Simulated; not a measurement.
Reactions of `C=NC(C)=N`.

Isolated molecules relaxed with PBE0-D4/def2-TZVP; ΔE leaves out vibrations. CCSD(T)/CBS adds triple-zeta CCSD(T) − MP2 to the extrapolated MP2 energy (def2 sets, frozen cores). This one scheme is used for every species, atoms too. DFT in def2-TZVPP. B3LYP here is the variant with VWN-RPA as its local correlation; programs differ in this. Open shells (•) are unrestricted, without spin–orbit coupling. Spin–orbit coupling would lower the free atoms: a little for C. Each species was taken in one conformer, which may not be the lowest.

| reaction | CCSD(T)/CBS(def2) (kJ/mol) |
| --- | --- |
| `C=NC(C)=N` + H–F → `CC(=N)F` + `C=N` | 23 |
| `C=NC(C)=N` + H₂O → `C=NC(=N)O` + CH₄ | ? |
| `C=NC(C)=N` + `CSS` → `CSSC` + `C=NC=N` | 18 |
| `C=NC(C)=N` → 3 C• + 6 H• + 2 N• | 4435 |
| `C=NC(C)=N` + H₂ → `C=NC=N` + CH₄ | -47 |
| `C=NC(C)=N` + `CC=O` → `CC(=N)C(C)=O` + `C=N` | -17 |
| `C=NC(C)=N` + H–F → `CF` + `C=NC=N` | ? |
| `C=NC(C)=N` → `[CH2]` (triplet) + `C=NC=N` | ? |
| `C=NC(C)=N` → `C#CNCN` | 125 |

**Question.** Fill in the missing values. (Estimate.)

**Answer.** The calculation gave: `C=NC(C)=N` + H₂O → `C=NC(=N)O` + CH₄: -10.1 kJ/mol; `C=NC(C)=N` + H–F → `CF` + `C=NC=N`: +78.7 kJ/mol; `C=NC(C)=N` → `[CH2]` (triplet) + `C=NC=N`: +456.5 kJ/mol.

Largest T1 diagnostic: 0.015, for `C=NC(=N)O`.

Wall times of runs on species here (2 to 13 atoms): PBE0-D4/def2-TZVPP single point (16 runs), 0.05 to 9.5 s each; PBE0-D4/def2-TZVP vibrational analysis (14 runs), 0.15 s to 9.3 min each. They ran on 2 to 4 threads of various AMD EPYC, Arm Neoverse and Intel Xeon processors (where recorded). Some hosts were shared with other jobs. The program was a development build.
